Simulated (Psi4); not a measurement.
# SiNH3 (SMILES [N][SiH3]) at ROMP2/def2-TZVP (density fitting, density fitting for correlation)

What is the energy difference between two shapes of SiNH3 at ROMP2/def2-TZVP (density fitting, density fitting for correlation)? 

The calculation is run with Psi4 1.11.

1 further run of the same task is left out (set aside as unsound or not needed).

### Step 1. The system as given

The species is SiNH3 (5 atoms), meant as a triplet with charge 0. SMILES: `[N][SiH3]`. The coordinates come from a GFN2-xTB relaxation.

Bond lengths: N1–Si2 1.655 Å, Si2–H3 1.476 Å, Si2–H4 1.476 Å, Si2–H5 1.476 Å. Angles: N1–Si2–H3 111.3°, N1–Si2–H4 111.1°, N1–Si2–H5 111.1°, H3–Si2–H4 107.7°, H3–Si2–H5 107.7°, H4–Si2–H5 107.7°.

### Step 2. The energy at ROMP2/def2-TZVP (density fitting, density fitting for correlation)

Contents of h3nsi.xyz:

```xyz
5
H3NSi
N     -1.536630     0.334330     0.479510
Si     0.010240    -0.002340    -0.003820
H      0.064950    -0.313200    -1.445390
H      0.555100    -1.162980     0.727210
H      0.906340     1.144190     0.242490
```

Contents of h3nsi_ase.py:

```python
import numpy as np
from ase.calculators.psi4 import Psi4
from ase.io import read

atoms = read('h3nsi.xyz')
calc = Psi4(atoms=atoms, method='mp2', basis='def2-TZVP', memory='1600MB', num_threads=1, charge=0, multiplicity=3, label='calc', reference='rohf')
calc.psi4.set_options({'scf_type': 'df', 'freeze_core': True, 'mp2_type': 'df'})
atoms.calc = calc

print(f'energy: {atoms.get_potential_energy():.6f} eV')
```

Run with:

```
python h3nsi_ase.py
```

calc.dat, shortened:

```text
[...]
  Running in c1 symmetry.
[...]
  Nuclear repulsion =   51.355040844779239
[...]
  Multiplicity = 3
[...]
  Nalpha       = 13
  Nbeta        = 11
[...]
    Number of basis functions: 86
[...]
   @DF-ROHF iter   1:  -344.88840819112454   -7.45806e-01   4.10539e-03 DIIS
[...]
   @DF-ROHF iter  13:  -345.08351976323968   -1.07434e-11   9.37822e-09 DIIS
[...]
    Orbital Energies [Eh]
    ---------------------
    Doubly Occupied:
       1A    -68.780950     2A    -15.599816     3A     -6.135216
       4A     -4.242283     5A     -4.240919     6A     -4.240918
       7A     -1.059999     8A     -0.698452     9A     -0.503910
      10A     -0.503834    11A     -0.498660
    Singly Occupied:
      12A     -0.204751    13A     -0.204700
[...]
  @DF-ROHF Final Energy:  -345.08351976323968
   => Energetics <=
    Nuclear Repulsion Energy =             51.3550408447792393
    One-Electron Energy =                -578.7805054414143342
    Two-Electron Energy =                 182.3419448333954165
    Total Energy =                       -345.0835197632396216
[...]
 Multipole Moments:
 ------------------------------------------------------------------------------------
     Multipole            Electronic (a.u.)      Nuclear  (a.u.)        Total (a.u.)
 ------------------------------------------------------------------------------------
 L = 1.  Multiply by 2.5417464519 to convert [e a0] to [Debye]
 Dipole X            :         -2.2498135            2.6745596            0.4247461
 Dipole Y            :          0.4888775           -0.5816206           -0.0927431
 Dipole Z            :          0.6983494           -0.8329727           -0.1346233
 Magnitude           :                                                    0.4551197
[...]
```

The script printed:

```text
energy: -9396.999057 eV
```

It took 2.4 s on 1 thread of Intel Xeon Platinum 8488C (Sapphire Rapids), shared host; peak memory 0.22 GiB.

### Step 3. The distorted shape at the same level

Contents of job.dat:

```
memory 1600 MB

molecule geom {
  0 3
  N
  Si 1 1.565056
  H 2 1.307557 1 117.56353
  H 2 1.492109 3 110.90841 1 129.49784
  H 2 1.694032 3 105.39409 4 108.98279
  symmetry c1
}

set reference rohf
set scf_type df
set freeze_core true
set mp2_type df

energy_value, wavefunction = energy("mp2/def2-TZVP", return_wfn=True)
```

Run with:

```
psi4 -n 1 job.dat job.out
```

job.out, shortened:

```text
[...]
  Running in c1 symmetry.
[...]
  Nuclear repulsion =   53.174474809750173
[...]
  Multiplicity = 3
[...]
  Nalpha       = 13
  Nbeta        = 11
[...]
    Number of basis functions: 86
[...]
   @DF-ROHF iter   1:  -344.77849018134128   -5.52015e-01   5.06920e-03 DIIS
[...]
   @DF-ROHF iter  17:  -345.03612484994022   -4.77485e-12   7.31558e-09 DIIS
[...]
    Orbital Energies [Eh]
    ---------------------
    Doubly Occupied:
       1A    -68.775621     2A    -15.603358     3A     -6.135095
       4A     -4.243051     5A     -4.240418     6A     -4.239284
       7A     -1.092757     8A     -0.702508     9A     -0.532067
      10A     -0.511404    11A     -0.463612
    Singly Occupied:
      12A     -0.222550    13A     -0.220378
[...]
  @DF-ROHF Final Energy:  -345.03612484994022
   => Energetics <=
    Nuclear Repulsion Energy =             53.1744748097501727
    One-Electron Energy =                -582.2306129876167233
    Two-Electron Energy =                 184.0200133279263071
    Total Energy =                       -345.0361248499401654
[...]
 Multipole Moments:
 ------------------------------------------------------------------------------------
     Multipole            Electronic (a.u.)      Nuclear  (a.u.)        Total (a.u.)
 ------------------------------------------------------------------------------------
 L = 1.  Multiply by 2.5417464519 to convert [e a0] to [Debye]
 Dipole X            :         -0.4838004            0.2768358           -0.2069646
 Dipole Y            :         -0.7486770            0.4518060           -0.2968710
 Dipole Z            :         -2.5332535            2.8634842            0.3302306
 Magnitude           :                                                    0.4899173
[...]
```

Run time: 2.1 s. Hardware: 1 thread of Intel Xeon Platinum 8488C (Sapphire Rapids), shared host; peak memory 0.19 GiB.

### Step 4. What came out

Level: ROMP2/def2-TZVP (density fitting, density fitting for correlation), 6 core orbitals frozen.

| quantity | value |
| --- | --- |
| first shape: total energy | -345.33335 Eh |
| first shape: correlation energy (6 core orbitals frozen) | -249.8 mEh |
| distorted shape: total energy | -345.28694 Eh |
| distorted shape: correlation energy (6 core orbitals frozen) | -250.8 mEh |
| energy change with the atoms displaced | 1.263 eV |

In words: With the atoms displaced the energy rises by 1.26 eV (29 kcal/mol). The first shape isn't relaxed at this level, so the change isn't measured from a minimum.
